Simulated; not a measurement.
Chalcopyrite CuGaS₂, treated with rVV10 (plane waves, PAW).

Settings: plane-wave cutoff 520 eV, 10×10×10 k mesh, Fermi–Dirac smearing 0.01 eV, no spin polarisation, scalar-relativistic PAW data made under PBE.

On both sides of the equilibrium volume: at 19.018 Å³/atom the pressure is 1.60 GPa and the direct gap at Γ 0.564 eV; at 19.794 Å³/atom they are -1.40 GPa and 0.369 eV. The fitted bulk modulus is 74.8 GPa.

Work out the volume deformation potential of this gap and its pressure coefficient, in two ways.

a_V = dE_g/d ln V = (0.369 − 0.564)/ln(19.794/19.018) = -4.88 eV. Since dP = −B d ln V, dE_g/dP = −a_V/B = 65 meV/GPa. Straight from the pressures: (0.564 − 0.369)/(1.60 − (-1.40)) = 65 meV/GPa. At this level and over this range the gap at Γ widens under pressure.

Spin–orbit coupling is not included.

Note: the bulk modulus comes from volumes at which shape and atoms were relaxed.

The program is a quantum-chemistry and plane-wave code.
